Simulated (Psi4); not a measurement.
**M06-L/def2-SVP run of C3H5F (allyl fluoride)**

Aim: the vertical singlet–triplet gap of C3H5F (allyl fluoride) at M06-L/def2-SVP, from 2 runs. 

The calculation is run with Psi4 1.11.

2 further runs of the same task are left out: 2 set aside as unsound or not needed.

### Step 1. The molecule

C3H5F has 9 atoms, charge 0, and is taken as a singlet. As SMILES, `C=CCF`. Geometry: relaxed at PBE0-D4/def2-TZVP. This is one conformer, not always the lowest.

Bond lengths: C1–C2 1.324 Å, C2–C3 1.486 Å, C3–F4 1.387 Å, C1–H5 1.084 Å, C1–H6 1.086 Å, C2–H7 1.087 Å, C3–H8 1.096 Å, C3–H9 1.094 Å. Some angles: C1–C2–C3 123.6°, C2–C3–F4 110.3°, C1–C2–H7 120.6°, C3–C2–H7 115.9°, C2–C1–H5 121.7°, C2–C1–H6 121.3°, C2–C3–H8 111.1°, C2–C3–H9 111.2°, F4–C3–H8 106.9°, F4–C3–H9 108.2°.

### Step 2. Energy and forces at M06-L/def2-SVP

Input file run.py:

```python
import psi4

psi4.set_memory(1600000000)
psi4.set_num_threads(1)
psi4.set_output_file('run.log', False)

geom = psi4.geometry("""
0 1
C     -0.578000     1.122500    -0.608000
C      0.352500     0.215400    -0.353400
C      0.200500    -0.852800     0.668500
F      0.430500    -2.098200     0.102300
H     -0.422500     1.909200    -1.336700
H     -1.531700     1.114000    -0.089100
H      1.299800     0.230700    -0.886500
H      0.929800    -0.730800     1.477200
H     -0.806800    -0.852300     1.094700
symmetry c1
no_reorient
no_com
""")

psi4.set_options({
    'basis': 'def2-SVP',
    'reference': 'rks',
    'puream': True,
    'e_convergence': 1e-09,
    'd_convergence': 1e-08,
    'scf_type': 'pk',
    'dft_radial_points': 99,
    'dft_spherical_points': 590,
})

E, wfn = psi4.gradient('m06-l', return_wfn=True)
print('gradient / Eh bohr^-1')
print(E.np.round(6))
print(f'energy = {wfn.energy():.10f} Eh')
for k, v in sorted(psi4.core.scalar_variables().items()):
    print(f'{k:45s} {v:18.10f}')
```

Command:

```console
$ python run.py
```

run.log:

```text
[...]
  Running in c1 symmetry.
[...]
  Nuclear repulsion =  114.580608246719862
[...]
  Multiplicity = 1
[...]
  Nalpha       = 16
  Nbeta        = 16
[...]
    Number of basis functions: 81
[...]
   @RKS iter   1:  -216.68776540542217   -2.91190e-01   7.98391e-03 DIIS/ADIIS
[...]
   @RKS iter  12:  -216.93655354079655   -1.76215e-12   5.37788e-09 DIIS
[...]
    Orbital Energies [Eh]
    ---------------------
    Doubly Occupied:
       1A    -24.475820     2A    -10.134481     3A    -10.071952
       4A    -10.069331     5A     -1.141451     6A     -0.755945
       7A     -0.644177     8A     -0.533614     9A     -0.464687
      10A     -0.448640    11A     -0.432031    12A     -0.393455
      13A     -0.349787    14A     -0.301765    15A     -0.296500
      16A     -0.256478
[...]
  @RKS Final Energy:  -216.93655354079655
   => Energetics <=
    Nuclear Repulsion Energy =            114.5806082467198621
    One-Electron Energy =                -522.8945851637879514
    Two-Electron Energy =                 219.9386776420690524
    DFT Exchange-Correlation Energy =     -28.5612542657975261
    Empirical Dispersion Energy =           0.0000000000000000
    VV10 Nonlocal Energy =                  0.0000000000000000
    Total Energy =                       -216.9365535407965524
[...]
 Multipole Moments:
 ------------------------------------------------------------------------------------
     Multipole            Electronic (a.u.)      Nuclear  (a.u.)        Total (a.u.)
 ------------------------------------------------------------------------------------
 L = 1.  Multiply by 2.5417464519 to convert [e a0] to [Debye]
 Dipole X            :         -6.1249373            6.0340845           -0.0908528
 Dipole Y            :         27.6657297          -27.0276189            0.6381107
 Dipole Z            :          1.3378119           -1.0905609            0.2472510
 Magnitude           :                                                    0.6903424
[...]
  -Total Gradient:
     Atom            X                  Y                   Z
    ------   -----------------  -----------------  -----------------
       1        0.001906533480    -0.003387847631     0.001578330184
       2       -0.000796340490     0.006774806778    -0.006390894419
       3       -0.002899588010     0.005850567322     0.009546910245
       4       -0.000195493506    -0.001702299398    -0.000681886260
       5       -0.000089128741    -0.004519969805     0.003962817443
       6        0.005391000413    -0.000587334961    -0.002619640230
       7       -0.005400577825     0.000350888085     0.002965509074
       8       -0.002314144711    -0.001670952431    -0.004864466640
       9        0.004384038760    -0.001060785153    -0.003518599100
[...]
```

On the terminal:

```text
gradient / Eh bohr^-1
[[ 1.907e-03 -3.388e-03  1.578e-03]
 [-7.960e-04  6.775e-03 -6.391e-03]
 [-2.900e-03  5.851e-03  9.547e-03]
 [-1.950e-04 -1.702e-03 -6.820e-04]
 [-8.900e-05 -4.520e-03  3.963e-03]
 [ 5.391e-03 -5.870e-04 -2.620e-03]
 [-5.401e-03  3.510e-04  2.966e-03]
 [-2.314e-03 -1.671e-03 -4.864e-03]
 [ 4.384e-03 -1.061e-03 -3.519e-03]]
energy = -216.9365535408 Eh
CURRENT ENERGY                                   -216.9365535408
CURRENT REFERENCE ENERGY                         -216.9365535408
DD SOLVATION ENERGY                                 0.0000000000
DFT FUNCTIONAL TOTAL ENERGY                      -216.9365535408
DFT TOTAL ENERGY                                 -216.9365535408
DFT VV10 ENERGY                                     0.0000000000
DFT XC ENERGY                                     -28.5612542658
GRID ELECTRONS ALPHA                               16.0000002796
GRID ELECTRONS BETA                                16.0000002796
GRID ELECTRONS TOTAL                               32.0000005592
NUCLEAR REPULSION ENERGY                          114.5806082467
ONE-ELECTRON ENERGY                              -522.8945851638
PCM POLARIZATION ENERGY                             0.0000000000
PE ENERGY                                           0.0000000000
SCF ITERATION ENERGY                             -216.9365535408
SCF ITERATIONS                                     12.0000000000
SCF TOTAL ENERGY                                 -216.9365535408
TWO-ELECTRON ENERGY                               219.9386776421
XC GRID RADIAL POINTS                              99.0000000000
XC GRID SPHERICAL POINTS                          590.0000000000
XC GRID TOTAL POINTS                           497497.0000000000
```

Wall time 35 s (1 thread of AMD EPYC 9R14 (Zen 4), shared host); peak memory 0.95 GiB.

### Step 3. The triplet

Input file job.json:

```json
{
 "schema_name": "qcschema_input",
 "schema_version": 1,
 "molecule": {
  "schema_name": "qcschema_molecule",
  "schema_version": 2,
  "symbols": ["C", "C", "C", "F", "H", "H", "H", "H", "H"],
  "geometry": [-1.0922617, 2.12121757, -1.14895348, 0.66612846, 0.40704701, -0.66782921, 0.37889009, -1.61155844, 1.26328191, 0.8135271, -3.96502335, 0.19331898, -0.79840929, 3.60786512, -2.52599691, -2.89449351, 2.1051549, -0.1683746, 2.45626602, 0.43595982, -1.67524221, 1.75706735, -1.38101185, 2.79150343, -1.52463104, -1.61061358, 2.06868319],
  "molecular_charge": 0,
  "molecular_multiplicity": 3,
  "fix_symmetry": "c1",
  "fix_com": true,
  "fix_orientation": true
 },
 "driver": "gradient",
 "model": {
  "method": "m06-l",
  "basis": "def2-SVP"
 },
 "keywords": {
  "reference": "uks",
  "puream": true,
  "e_convergence": 1e-09,
  "d_convergence": 1e-08,
  "scf_type": "pk",
  "dft_radial_points": 99,
  "dft_spherical_points": 590,
  "maxiter": 200,
  "scf_properties": ["DIPOLE", "QUADRUPOLE", "LOWDIN_CHARGES"]
 }
}
```

Command:

```console
$ psi4 --qcschema job.json -n 1 --memory 1600MB
```

stdout:

```text
[...]
  Running in c1 symmetry.
[...]
  Nuclear repulsion =  114.580608380919884
[...]
  Multiplicity = 3
[...]
  Nalpha       = 17
  Nbeta        = 15
[...]
    Number of basis functions: 81
[...]
   @UKS iter   1:  -216.10635119554320    2.90225e-01   1.19131e-02 ADIIS/DIIS
[...]
   @UKS iter  15:  -216.77333156720971   -2.98428e-12   6.60789e-09 DIIS
[...]
   @S^2 Observed:                2.011958515E+00
[...]
  @UKS Final Energy:  -216.77333156720971
   => Energetics <=
    Nuclear Repulsion Energy =            114.5806083809198839
    One-Electron Energy =                -522.6790225981136473
    Two-Electron Energy =                 219.9557750602163537
    DFT Exchange-Correlation Energy =     -28.6306924102323173
    Empirical Dispersion Energy =           0.0000000000000000
    VV10 Nonlocal Energy =                  0.0000000000000000
    Total Energy =                       -216.7733315672097092
[...]
 Multipole Moments:
 ------------------------------------------------------------------------------------
     Multipole            Electronic (a.u.)      Nuclear  (a.u.)        Total (a.u.)
 ------------------------------------------------------------------------------------
 L = 1.  Multiply by 2.5417464519 to convert [e a0] to [Debye]
 Dipole X            :         -6.1162028            6.0340845           -0.0821183
 Dipole Y            :         27.6907235          -27.0276189            0.6631046
 Dipole Z            :          1.3174349           -1.0905610            0.2268739
 Magnitude           :                                                    0.7056365
 L = 2.  Multiply by 1.3450342976 to convert [e a0^2] to [Debye ang]
 Quadrupole XX       :        -54.3092111           37.0989381          -17.2102730
 Quadrupole XY       :         53.6164525          -52.8431976            0.7732549
[...]
  -Total Gradient:
     Atom            X                  Y                   Z
    ------   -----------------  -----------------  -----------------
       1        0.136492315050    -0.136359710308     0.038216440150
       2       -0.133390370902     0.142401789075    -0.049057926576
       3       -0.005644771357    -0.008953608789     0.019386001912
       4       -0.002016604908     0.006512684367    -0.000549543861
       5        0.002302213135    -0.004724304188     0.002409659605
       6        0.005341234473    -0.001917344993    -0.000079865467
       7       -0.004739519731     0.003059082703     0.002103970713
       8       -0.003520630992     0.001150389526    -0.008570106484
       9        0.005159654907    -0.001127048525    -0.003877892872
[...]
```

It took 67 s on 1 thread of AMD EPYC 9R14 (Zen 4), shared host; peak memory 0.96 GiB.

### Step 4. Summary of results

Level: M06-L/def2-SVP.

```
                                        quantity          value
                           singlet: total energy  -216.93655 Eh
                          singlet: dipole moment         1.75 D
                            singlet: HOMO energy       -6.98 eV
                            singlet: LUMO energy       -0.87 eV
                          singlet: HOMO–LUMO gap        6.10 eV
               singlet: largest force on an atom     0.595 eV/Å
                           triplet: total energy  -216.77333 Eh
                          triplet: dipole moment         1.79 D
     triplet: HOMO energy (highest over α and β)       -2.49 eV
                                   triplet: ⟨S²⟩          2.012
               triplet: largest force on an atom    10.346 eV/Å
vertical energy of the triplet above the singlet       4.441 eV
```

What this shows: At this shape the triplet lies 4.44 eV (429 kJ/mol) above the singlet. The largest force (singlet) is 0.59 eV/Å: the shape isn't a stationary point for this species at this level.
